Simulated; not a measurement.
Calculated with an electronic-structure code (gas phase, PBE0-D4/def2-TZVP geometries, no zero-point term in ΔE). CBS: MP2 limit from def2 TZ/QZ plus the TZ coupled-cluster correction, frozen cores. This one scheme is used for every species. DFT in def2-TZVPP. B3LYP here is the variant with VWN-RPA as its local correlation; programs differ in this. One conformer a species, not always the lowest.

Consider the substitution at a C–C bond: `CC#CC=S` + `CCN` → `CCNC=S` + `C#CC`.

`CC#CC=S`:

```xyz
9

C    -1.730    0.492    0.359
C    -0.376    0.106    0.036
C     0.762   -0.218   -0.210
C     2.077   -0.595   -0.521
S     3.268   -0.813    0.558
H    -2.248   -0.333    0.857
H    -2.295    0.759   -0.537
H    -1.734    1.345    1.042
H     2.276   -0.743   -1.585
```

`CCN`:

Z-matrix (Å, degrees):
```
C
C 1 1.521
H 1 1.094 2 110.9
H 1 1.094 2 111.5 3 120.1
H 1 1.094 2 110.9 3 -119.7
N 2 1.454 1 115.8 3 59.8
H 2 1.095 1 109.6 3 -178.0
H 2 1.095 1 109.6 3 -62.3
H 6 1.013 2 110.3 1 -58.7
H 6 1.013 2 110.3 1 58.7
```

`CCNC=S`:

Cartesian coordinates in Å:
```
C -1.241 -0.408 -0.954
C -0.448 0.615 -0.162
N 0.904 0.185 0.111
C 1.383 -0.143 1.308
S 2.893 -0.683 1.631
H -1.318 -1.349 -0.406
H -2.249 -0.038 -1.152
H -0.766 -0.614 -1.916
H -0.927 0.810 0.800
H -0.418 1.569 -0.699
H 1.540 0.069 -0.666
H 0.646 -0.014 2.105
```

`C#CC`:

```xyz
7

C    -0.041    1.696    0.106
C    -0.012    0.499    0.031
C     0.023   -0.947   -0.059
H    -0.066    2.758    0.173
H     0.981   -1.336    0.291
H    -0.767   -1.394    0.549
H    -0.119   -1.276   -1.092
```

Problem. Is it downhill or uphill in electronic energy at CCSD(T)/CBS, and by how much? (Best estimate.)

Solution. The program gave: Downhill: ΔE = -43.2 kJ/mol.

Problem. What do these levels give: r2SCAN-D4, ωB97M-V, B2PLYP, PBE0, B3LYP, MP2/def2-QZVPP? (An estimate is asked.)

Solution. The program gave: r2SCAN-D4 -45.3, ωB97M-V -50.4, B2PLYP -43.4, PBE0 -44.7, B3LYP -41.8, MP2/def2-QZVPP -42.3 kJ/mol.

Largest T1 diagnostic among the species: 0.016.

In def2-TZVPP, CCSD(T) changes the Hartree–Fock value by +13.7 kJ/mol (the triples alone add +2.0 kJ/mol) and MP2 changes it by +13.9 kJ/mol. From PBE to PBE0 (25 % exact exchange), in def2-TZVPP and without D4, ΔE moves by −4.6 kJ/mol.

Wall times of runs on species here (7 to 12 atoms): PBE0-D4/def2-TZVPP single point (4 runs), 0.75 to 4.3 s each; B97M-V/def2-TZVPP single point (3 runs), 2.2 to 15 s each; wB97M-V/def2-TZVPP single point (4 runs), 2.6 to 17 s each; PBE0-D4/def2-TZVP relaxation (4 runs), 4.9 to 50 s each; PBE0-D4/def2-TZVP vibrational analysis (3 runs), 21 s to 3.3 min each; CCSD(T)/def2-TZVPP single point (4 runs), 7 s to 3.3 min each. They ran on 2 to 4 threads of Arm Neoverse V1 (where recorded). Some hosts were shared, and the program was a development build.
